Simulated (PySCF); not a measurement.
Spectrum to structure. Theory: TDDFT B3LYP/def2-SVPD, vertical, gas phase, core orbitals frozen in the response (PySCF). Geometries: PBE0-D3(BJ)/def2-SVP, one conformer each.

```json
{"state": "S1", "E (eV)": "6.62", "f": "0.070", "main configurations (H = HOMO, L = LUMO)": "H→L+1 (56%), H→L (39%)"}
{"state": "S2", "E (eV)": "7.03", "f": "0.135", "main configurations (H = HOMO, L = LUMO)": "H→L+1 (38%), H→L (32%), H→L+2 (17%)"}
{"state": "S3", "E (eV)": "7.18", "f": "0.052", "main configurations (H = HOMO, L = LUMO)": "H→L+2 (79%), H→L+3 (8%), H→L (8%)"}
{"state": "S4", "E (eV)": "7.40", "f": "0.0014", "main configurations (H = HOMO, L = LUMO)": "H-1→L (41%), H-2→L (33%), H-1→L+2 (9%)"}
{"state": "S5", "E (eV)": "7.50", "f": "0.028", "main configurations (H = HOMO, L = LUMO)": "H-2→L (36%), H-1→L (32%), H→L+3 (14%)"}
{"state": "S6", "E (eV)": "7.56", "f": "0.151", "main configurations (H = HOMO, L = LUMO)": "H→L+3 (63%), H→L (11%), H-2→L (10%)"}
{"state": "S7", "E (eV)": "7.85", "f": "0.0035", "main configurations (H = HOMO, L = LUMO)": "H→L+4 (97%)"}
{"state": "S8", "E (eV)": "7.87", "f": "0.0026", "main configurations (H = HOMO, L = LUMO)": "H-1→L+2 (56%), H-2→L+2 (17%)"}
{"state": "S9", "E (eV)": "7.97", "f": "0.029", "main configurations (H = HOMO, L = LUMO)": "H→L+5 (95%)"}
{"state": "S10", "E (eV)": "8.09", "f": "0.0042", "main configurations (H = HOMO, L = LUMO)": "H-2→L+1 (18%), H-1→L+2 (18%), H-2→L+3 (14%)"}
```

Triplets computed (Tamm–Dancoff): 4.35, 6.27, 6.60, 6.78 eV.

Question: Which structure fits? All have the formula C5H7N.
A. `C(C(C=C)=N)=C`
B. `[H]/N=C/[C@]12C[C@H]1C2`
C. `C=N[C@H]1CC1=C`
D. `C=C(C)CC#N`

Answer: D. Its S1, at 6.62 eV, is the highest among the candidates; the nearest of the others has S1 at 5.24 eV. S1 is HOMO→LUMO+1 (56%), HOMO→LUMO (39%). Löwdin shares by element: HOMO carbon 84% or more (atoms not listed hold the other 16%); LUMO carbon 62% or more, hydrogen 6% or more (atoms not listed hold the other 31%). At the same level the other candidates give, for their lowest levels:
- `[H]/N=C/[C@]12C[C@H]1C2`: 5.24 eV (f 0.004); 5.83 eV (f 0.303); 6.47 eV (f 0.020); 6.93 eV (f 0.015); 6.97 eV (f 0.015); T1 4.21 eV; HOMO -6.84, LUMO -0.64 eV
- `C=CC(=N)C=C`: 4.01 eV (f 0.002); 4.75 eV (f 0.048); 5.29 eV (f 0.177); 6.21 eV (f 0.013); 6.46 eV (f 0.347); T1 2.91 eV; HOMO -7.13, LUMO -2.14 eV
- `C=N[C@H]1CC1=C`: 4.97 eV (f 0.002); 5.84 eV (f 0.049); 5.94 eV (f 0.004); 6.00 eV (f 0.050); 6.52 eV (f 0.264); T1 4.19 eV; HOMO -7.20, LUMO -0.79 eV

The values belong to the conformer `[CH2:1]=[C:2]([CH3:3])[CH2:4][C:5]#[N:6]`: C1–C2–C4–C5 121°.

Timing: 4 timed runs behind this (TDDFT B3LYP/def2-SVPD; inputs of 13 atoms) took 47 s to 2.4 min of wall time each, on one thread of various Arm Neoverse and Intel Xeon processors (where recorded). Some hosts were shared, so the times are rough.
